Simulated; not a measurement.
`CCCCCCCC` + `N=C=S` → `CN=C=S` + `CCCCCCC`  (substitution at a C–C bond)

Calculated with an electronic-structure code (gas phase, PBE0-D4/def2-TZVP geometries, no zero-point term in ΔE). CCSD(T)/CBS adds triple-zeta CCSD(T) − MP2 to the extrapolated MP2 energy (def2 sets, frozen cores). This one scheme is used for every species. DFT in def2-TZVPP. B3LYP here is the variant with VWN-RPA as its local correlation; programs differ in this. Each species was taken in one conformer, which may not be the lowest.

CCSD(T)/CBS gives +16.9 kJ/mol.

Q: Another level gave +13.5 kJ/mol. Which?
A. r2SCAN0-D4/def2-TZVPP
B. PBE/def2-TZVPP
C. B3LYP/def2-TZVPP
D. HF/def2-TZVPP

A: A. r2SCAN0-D4 13.5, B3LYP 4.3, PBE 8.6, HF/def2-TZVPP -0.6 kJ/mol.

Largest T1 diagnostic among the species: 0.019.

In def2-TZVPP, CCSD(T) changes the Hartree–Fock value by +17.9 kJ/mol (the triples alone add +2.8 kJ/mol) and MP2 changes it by +15.8 kJ/mol. Leaving LDA and LC-ωPBE aside and taking each functional with its dispersion term where it has one, the values, not all of them listed here, spread over 9.6 kJ/mol, from BHLYP-D4 to B97M-V. LDA lies +4.0 kJ/mol from PBE without D4.

CCSD(T)/CBS has its own doubt, a few kJ/mol and more with outer-core shells, so smaller differences from it don't rank the levels.

Wall-clock times of runs on species here (4 to 26 atoms): PBE0-D4/def2-TZVPP single point (4 runs), 1.6 to 2.9 s each on 2 to 6 threads, plus one NVIDIA H100 GPU for 2 of the runs; PBE0-D4/def2-TZVP vibrational analysis (2 runs), 20 to 75 s each on 2 threads. The processor was AMD EPYC 7R13 (where recorded). Some hosts and some GPUs were shared, so the times are rough. The program was a development build.
